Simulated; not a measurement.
The molecule BH, multiplicity 3 (not the ground state: that is measured with 2S+1 = 1).

Seven points along R, fitted to fifth degree in 1/R; most abundant isotopes. In def2 and cc sets the state is the lowest found near the PBE0 minimum, followed along R.

Correlated levels freeze the cores.

Codes used: the program with Gaussian orbitals.

| level | r_e (Å) | ω_e (cm⁻¹) | ω_e x_e (cm⁻¹) | dipole (D) |
|---|---|---|---|---|
| PBE/def2-TZVPP | 1.202 | 2561 | 52 | 0.25 |
| PBE0/def2-TZVPP | 1.194 | ___ | 51 | 0.23 |
| wB97X-V/def2-TZVPP | 1.196 | 2623 | 50 | 0.28 |
| CCSD/def2-TZVPP | 1.191 | 2636 | 54 | - |
| CCSD(T)/def2-TZVPP | ___ | ___ | 55 | - |

Some entries are withheld; supply them.


- CCSD(T)/def2-TZVPP, r_e (Å): 1.193
- CCSD(T)/def2-TZVPP, ω_e (cm⁻¹): 2621
- PBE0/def2-TZVPP, ω_e (cm⁻¹): 2633
